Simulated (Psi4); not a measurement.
# O2F (SMILES [O]OF): U-revPBE/def2-TZVPPD

Aim: the vertical ionisation energy of O2F at U-revPBE/def2-TZVPPD, from 2 runs. 

The calculation is run with Psi4 1.11.

1 further run of the same task is left out (set aside as unsound or not needed).

### Step 1. The molecule

O2F: 3 atoms, total charge 0, spin state doublet. SMILES: `[O]OF`. The coordinates come from a PBE0-D4/def2-TZVP relaxation.

Bond lengths: O1–O2 1.181 Å. A long bond or contact: O2–F3 1.573 Å.

### Step 2. Energy and forces at U-revPBE/def2-TZVPPD

File input.json:

```json
{
  "schema_name": "qcschema_input",
  "schema_version": 1,
  "molecule": {
    "schema_name": "qcschema_molecule",
    "schema_version": 2,
    "symbols": ["O", "O", "F"],
    "geometry": [1.76387036, -0.55830069, 0.91130153, 0.2518438, 0.94083795, 0.24175266, -2.01567637, -0.38253726, -1.15303529],
    "molecular_charge": 0,
    "molecular_multiplicity": 2,
    "fix_symmetry": "c1",
    "fix_com": true,
    "fix_orientation": true
  },
  "driver": "gradient",
  "model": {
    "method": "revpbe",
    "basis": "def2-TZVPPD"
  },
  "keywords": {
    "reference": "uks",
    "puream": true,
    "e_convergence": 1e-09,
    "d_convergence": 1e-08,
    "scf_type": "pk",
    "dft_radial_points": 99,
    "dft_spherical_points": 590,
    "maxiter": 100,
    "scf_properties": ["QUADRUPOLE", "WIBERG_LOWDIN_INDICES", "MAYER_INDICES"]
  }
}
```

On the command line:

```console
$ psi4 --qcschema input.json -n 1 --memory 1600MB
```

stdout (excerpt; [...] marks lines left out):

```text
[...]
  Running in c1 symmetry.
[...]
  Nuclear repulsion =   69.596692193104985
[...]
  Multiplicity = 2
[...]
  Nalpha       = 13
  Nbeta        = 12
[...]
    Number of basis functions: 120
[...]
   @UKS iter   1:  -250.06371651105957   -2.28267e-01   3.98999e-03 DIIS/ADIIS
[...]
   @UKS iter  14:  -250.13334930083977   -1.25056e-12   6.18406e-09 DIIS
[...]
   @S^2 Observed:                7.547672509E-01
[...]
    Orbital Energies [Eh]
    ---------------------
    Alpha Occupied:
       1A    -24.276859     2A    -19.015024     3A    -18.936482
       4A     -1.287053     5A     -1.060801     6A     -0.779876
       7A     -0.565594     8A     -0.554443     9A     -0.540788
      10A     -0.352237    11A     -0.343016    12A     -0.336824
      13A     -0.269786
    Alpha Virtual:
      14A     -0.178338    15A      0.021629    16A      0.029561
      17A      0.042043    18A      0.050579    19A      0.099562
      20A      0.101698    21A      0.104917    22A      0.125458
      23A      0.128378    24A      0.146428    25A      0.175870
[...]
  @UKS Final Energy:  -250.13334930083977
   => Energetics <=
    Nuclear Repulsion Energy =             69.5966921931049853
    One-Electron Energy =                -483.5790418831791158
    Two-Electron Energy =                 191.2100827608857117
    DFT Exchange-Correlation Energy =     -27.3610823716513742
    Empirical Dispersion Energy =           0.0000000000000000
    VV10 Nonlocal Energy =                  0.0000000000000000
    Total Energy =                       -250.1333493008397681
[...]
 Multipole Moments:
 ------------------------------------------------------------------------------------
     Multipole            Electronic (a.u.)      Nuclear  (a.u.)        Total (a.u.)
 ------------------------------------------------------------------------------------
 L = 1.  Multiply by 2.5417464519 to convert [e a0] to [Debye]
 Dipole X            :          2.5154553           -2.0153741            0.5000813
 Dipole Y            :          0.6076345           -0.3825373            0.2250972
 Dipole Z            :          1.4531890           -1.1528841            0.3003050
 Magnitude           :                                                    0.6252464
 L = 2.  Multiply by 1.3450342976 to convert [e a0^2] to [Debye ang]
 Quadrupole XX       :        -73.9726648           61.9638726          -12.0087921
 Quadrupole XY       :         -0.9137114            0.9570352            0.0433238
[...]
  -Total Gradient:
     Atom            X                  Y                   Z
    ------   -----------------  -----------------  -----------------
       1       -0.029370088177     0.024098391032    -0.013554819386
       2        0.008823732534    -0.032741783095     0.001282656821
       3        0.020543584434     0.008634334007     0.012269644008
[...]
```

The result, in JSON:

```text
{
 "driver": "gradient",
 "model": {
  "method": "revpbe",
  "basis": "def2-TZVPPD"
 },
 "success": true,
 "return_result": [-0.029370088177197717, 0.024098391031745603, -0.013554819385511396, 0.008823732534398332, -0.03274178309476755, 0.001282656820541836, 0.02054358443418562, 0.008634334007090794, 0.012269644008415806],
 "properties": {
  "calcinfo_nbasis": 120,
  "calcinfo_nmo": 120,
  "calcinfo_nalpha": 13,
  "calcinfo_nbeta": 12,
  "calcinfo_natom": 3,
  "nuclear_repulsion_energy": 69.59669219310499,
  "return_energy": -250.13334930083977,
  "return_gradient": [-0.029370088177197717, 0.024098391031745603, -0.013554819385511396, 0.008823732534398332, -0.03274178309476755, 0.001282656820541836, 0.02054358443418562, 0.008634334007090794, 0.012269644008415806],
  "scf_one_electron_energy": -483.5790418831791,
  "scf_two_electron_energy": 191.2100827608857,
  "scf_xc_energy": -27.361082371651374,
  "scf_dipole_moment": [0.5000812694520524, 0.22509724816589072, 0.30030495622679165],
  "scf_total_energy": -250.13334930083977,
  "scf_total_gradient": [-0.029370088177197717, 0.024098391031745603, -0.013554819385511396, 0.008823732534398332, -0.03274178309476755, 0.001282656820541836, 0.02054358443418562, 0.008634334007090794, 0.012269644008415806],
  "scf_iterations": 14
 }
}
```

Run time: 45 s. Hardware: 1 thread of AMD EPYC 7R43 (Zen 3), shared host; peak memory 0.72 GiB.

### Step 3. The singlet cation: the energy at revPBE/def2-TZVPPD

File calc.py:

```python
import psi4

psi4.set_memory('1600 MB')
psi4.set_num_threads(1)
psi4.core.set_output_file('psi4.out', False)

molecule = psi4.geometry("""
1 1
O      0.933400    -0.295440     0.482240
O      0.133270     0.497870     0.127930
F     -1.066650    -0.202430    -0.610160
symmetry c1
no_reorient
no_com
""")

psi4.set_options({
    'puream': True,
    'e_convergence': 1e-09,
    'd_convergence': 1e-08,
    'scf_type': 'pk',
    'dft_radial_points': 99,
    'dft_spherical_points': 590,
})

result, w = psi4.energy('revpbe/def2-TZVPPD', return_wfn=True)
psi4.oeprop(w, 'DIPOLE', 'MAYER_INDICES', 'QUADRUPOLE')
print(f'revpbe/def2-TZVPPD energy: {result:.10f} Eh')
```

On the command line:

```console
$ python calc.py
```

psi4.out (excerpt; [...] marks lines left out):

```text
[...]
  Running in c1 symmetry.
[...]
  Nuclear repulsion =   69.596692195353654
[...]
  Multiplicity = 1
[...]
  Nalpha       = 12
  Nbeta        = 12
[...]
    Number of basis functions: 120
[...]
   @RKS iter   1:  -249.53296339201370    3.02486e-01   5.01016e-03 DIIS/ADIIS
[...]
   @RKS iter  13:  -249.68410369612900   -2.27942e-11   9.97658e-09 DIIS
[...]
    Orbital Energies [Eh]
    ---------------------
    Doubly Occupied:
       1A    -24.666627     2A    -19.451995     3A    -19.364678
       4A     -1.676714     5A     -1.423797     6A     -1.147530
       7A     -0.936901     8A     -0.921261     9A     -0.909963
      10A     -0.706310    11A     -0.704956    12A     -0.685831
[...]
  @RKS Final Energy:  -249.68410369612900
   => Energetics <=
    Nuclear Repulsion Energy =             69.5966921953536541
    One-Electron Energy =                -474.0095010560476112
    Two-Electron Energy =                 181.6017956771938771
    DFT Exchange-Correlation Energy =     -26.8730905126288953
    Empirical Dispersion Energy =           0.0000000000000000
    VV10 Nonlocal Energy =                  0.0000000000000000
    Total Energy =                       -249.6841036961290001
[...]
 Multipole Moments:
 ------------------------------------------------------------------------------------
     Multipole            Electronic (a.u.)      Nuclear  (a.u.)        Total (a.u.)
 ------------------------------------------------------------------------------------
 L = 1.  Multiply by 2.5417464519 to convert [e a0] to [Debye]
 Dipole X            :          2.5766121           -2.0153740            0.5612381
 Dipole Y            :          0.5319290           -0.3825373            0.1493918
 Dipole Z            :          1.4786211           -1.1528841            0.3257370
 Magnitude           :                                                    0.6658909
 L = 2.  Multiply by 1.3450342976 to convert [e a0^2] to [Debye ang]
 Quadrupole XX       :        -69.3001328           61.9638728           -7.3362599
 Quadrupole XY       :         -0.9882187            0.9570352           -0.0311836
[...]
```

The script printed:

```text
revpbe/def2-TZVPPD energy: -249.6841036961 Eh
```

Run time: 21 s. Hardware: 1 thread of AMD EPYC 7R43 (Zen 3), shared host; peak memory 0.7 GiB.

### Step 4. Outcome

Level: U-revPBE/def2-TZVPPD.

```
                                          quantity          value
                         doublet O2F: total energy  -250.13335 Eh
                        doublet O2F: dipole moment         1.59 D
   doublet O2F: HOMO energy (highest over α and β)       -7.34 eV
    doublet O2F: LUMO energy (lowest over α and β)       -5.51 eV
                                 doublet O2F: ⟨S²⟩          0.755
             doublet O2F: largest force on an atom     2.074 eV/Å
                      singlet cation: total energy  -249.68410 Eh
                       singlet cation: HOMO energy      -18.66 eV
                       singlet cation: LUMO energy      -17.12 eV
                     singlet cation: HOMO–LUMO gap        1.54 eV
vertical ionisation energy (to the singlet cation)      12.225 eV
```

What this shows: The vertical ionisation energy comes to 12.22 eV (282 kcal/mol). The largest force (doublet O2F) is 2.07 eV/Å: the shape isn't a stationary point for this species at this level. Only the singlet of the ionised species was computed; a triplet could lie lower.
